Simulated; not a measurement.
System: triplet silylene, SiH₂ (charge 0, triplet). 
Geometry from a B3LYP-D3(BJ)/def2-TZVP optimisation:
```
Si
H 1 1.4847
H 1 1.4847 2 118.45
```
Charge 0, spin multiplicity 3.

Property: vertical singlet-triplet gap (E(singlet) - E(triplet); the singlet is one closed-shell determinant, which may describe it poorly; each state is the SCF solution reached for its spin; for the singlet the Hartree-Fock reference is unstable and T1 is 0.015), in eV. Conventions: valence correlation only, UHF/UKS for unpaired electrons, spin-orbit terms neglected. No relativistic terms. Basis-set limits of correlation are two-point, X^-3; Hartree-Fock from the larger set. The bracket is a focal-point correction in the basis named.

```tsv
level	program	vertical singlet-triplet gap (eV)
HF/def2-SVPD	unnamed code	?
HF/aug-cc-pV(T+d)Z	unnamed code	0.25
PBE/def2-TZVPD	unnamed code	?
r2SCAN/def2-TZVPD	unnamed code	?
CAM-B3LYP/def2-TZVPD	unnamed code	-0.41
wB97X-V/def2-TZVPD	unnamed code	-0.48
MP2/aug-cc-pV(Q+d)Z	unnamed code	-0.30
MP2/CBS(aug-cc-pV(T+d)Z,aug-cc-pV(Q+d)Z)	unnamed code	-0.33
MP2/CBS(def2-TZVPPD,def2-QZVPPD)	unnamed code	-0.32
RI-MP2/aug-cc-pV(T+d)Z	unnamed code	?
RI-MP2/CBS(aug-cc-pV(T+d)Z,aug-cc-pV(Q+d)Z)	unnamed code	-0.33
RI-MP2/CBS(def2-TZVPPD,def2-QZVPPD)	unnamed code	-0.32
SCS-MP2/def2-SVPD	unnamed code	-0.33
SCS-MP2/def2-TZVPPD	unnamed code	?
SCS-MP2/aug-cc-pV(Q+d)Z	unnamed code	-0.52
SCS-MP2/def2-QZVPPD	unnamed code	-0.52
CCSD/def2-TZVPPD	unnamed code	-0.42
CCSD(T)/aug-cc-pV(T+d)Z	unnamed code	-0.45
RI-MP2/CBS(def2-TZVPPD,def2-QZVPPD)+[CCSD(T)-MP2]/def2-TZVPPD	unnamed code	-0.50
CCSD(T)/CBS(aug-cc-pV(T+d)Z,aug-cc-pV(Q+d)Z)	unnamed code	-0.46
```

Q: Fill in the missing entries.

A: 
- HF/def2-SVPD, vertical singlet-triplet gap (eV): 0.29
- PBE/def2-TZVPD, vertical singlet-triplet gap (eV): -0.22
- r2SCAN/def2-TZVPD, vertical singlet-triplet gap (eV): 0.01
- RI-MP2/aug-cc-pV(T+d)Z, vertical singlet-triplet gap (eV): -0.28
- SCS-MP2/def2-TZVPPD, vertical singlet-triplet gap (eV): -0.47
